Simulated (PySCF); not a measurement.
Species: C3H4O2.
Structure used (PBE0-D3(BJ)/def2-TZVP), in Å, numbered top down from 1:
```xyz
9
C3H4O2 angstrom
C     -1.7178    0.1557   -0.1350
C     -0.5019   -0.2229   -0.4812
O      0.5874    0.5211   -0.0878
C      1.8079    0.0958   -0.4617
O      2.0476   -0.8758   -1.1095
H     -1.8893    1.0455    0.4573
H     -2.5676   -0.4340   -0.4481
H     -0.2624   -1.0986   -1.0699
H      2.5553    0.7972   -0.0680
```

Level: wB97X-D/pcSseg-2 in PySCF, non-relativistic, on one gas-phase PBE0-D3(BJ)/def2-TZVP geometry that isn't relaxed in the solvent. The solvent is an IEF-PCM continuum (Bondi radii, 1.10 Å for H, scaled by 1.2). The model holds no explicit solvent molecules, cavitation or dispersion.

Gas phase at wB97X-D/pcSseg-2: HOMO -9.48 eV, LUMO 1.05 eV, dipole 1.64 D.

What does the continuum do to the energy, the frontier levels and the dipole at wB97X-D/pcSseg-2 in chloroform?

```tsv
solvent	ε	E(solvent) − E(gas) (kcal/mol)	polarisation term (kcal/mol)	distortion of the solute (kcal/mol)	HOMO (eV)	LUMO (eV)	dipole (D)
chloroform	4.711	-3.36	-3.68	0.32	-9.40	1.13	1.96
```

Polarisation term: ½ Σ q·V over the induced surface charges. Distortion: the rise of the solute's own energy as its density leaves the gas-phase optimum.

Which radius a makes the point-dipole formula ΔE = −[(ε − 1)/(2ε + 1)]·μ²/a³ give the value in chloroform, with the gas-phase dipole?

μ = 0.647 au and |ΔE| = 0.00535 Eh give a = 1.60 Å; the farthest nucleus lies 2.69 Å from the centroid of the nuclei, so such a sphere wouldn't even hold the nuclei. The formula assumes a rigid point dipole at the centre of a sphere.

Give the dipole vector in the frame of the coordinates (D, pointing from negative to positive charge), gas and chloroform.

Gas (-0.90, 1.12, 0.80), solvent (-1.04, 1.35, 0.96). Its length changes by +19 % and its direction by less than 1°.

Time: 21 s of wall time; peak memory 1.2 GiB. Hardware: an Arm Neoverse V1 with one thread (shared host). This is the whole shielding run at wB97X-D/pcSseg-2 in chloroform, SCF included.

The pairwise dispersion term of wB97X-D wasn't added to the energies; at a given geometry it leaves orbitals and properties as they are.
